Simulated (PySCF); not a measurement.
# J couplings in C6H5NO2

Geometry:
```tsv
atom	x (Å)	y (Å)	z (Å)
O1	2.837	-1.022	-0.596
N2	2.310	0.011	-0.246
O3	2.892	1.047	-0.017
C4	0.848	0.005	-0.089
C5	0.212	1.167	0.335
C6	-1.173	1.151	0.479
C7	-1.893	-0.011	0.199
C8	-1.233	-1.166	-0.226
C9	0.151	-1.165	-0.373
H10	0.809	2.055	0.543
H11	-1.693	2.051	0.812
H12	-2.979	-0.018	0.312
H13	-1.800	-2.073	-0.444
H14	0.703	-2.045	-0.701
```

Method: B3LYP/pcJ-1 (without the spin–dipole term)//PBE0-D3(BJ)/def2-SVP, PySCF; isolated molecule, single conformer, non-relativistic. Couplings are averaged over pairs made equivalent by symmetry, fast rotation or ring inversion, so a value needn't be that of the named pair in this geometry, while other rotamers aren't included; one pair stands for each set, and the list holds those of at least 1.5 Hz over up to four bonds, among pairs with at least one H atom (others weren't computed).

Isotopes: 13C, 1H, 15N.

| pair | bonds | J (Hz) |
| --- | --- | --- |
| C5, H10 | 1 | ? |
| C6, H11 | 1 | 171.6 |
| C7, H12 | 1 | 169.0 |
| C4, H10 | 2 | -3.6 |
| C5, H11 | 2 | 2.4 |
| C6, H12 | 2 | 2.0 |
| C7, H11 | 2 | 1.9 |
| N2, H10 | 3 | ? |
| C4, H11 | 3 | ? |
| C5, H12 | 3 | 8.4 |
| C5, H14 | 3 | ? |
| C6, H13 | 3 | ? |
| C7, H10 | 3 | 8.4 |
| H10, H11 | 3 | 9.3 |
| H11, H12 | 3 | 8.3 |
| C4, H12 | 4 | -1.8 |
| H10, H14 | 4 | 2.1 |

Q: Estimate the withheld couplings, with signs.

A: 
- 1J(C5,H10) = 177.7 Hz (bond length 1.090 Å, sp2 carbon)
- 3J(N2,H10) = -1.9 Hz (dihedral angle 0°)
- 3J(C4,H11) = 9.5 Hz (dihedral angle 180°)
- 3J(C5,H14) = 4.7 Hz (dihedral angle 180°)
- 3J(C6,H13) = 8.6 Hz (dihedral angle 180°)

Timing: the B3LYP/pcJ-1 indirect spin-spin coupling run behind this (14 atoms in its input) needed 42 s of wall time on one thread of Arm Neoverse V1, with a peak memory of 1.2 GiB. The host was shared, so the time is rough.
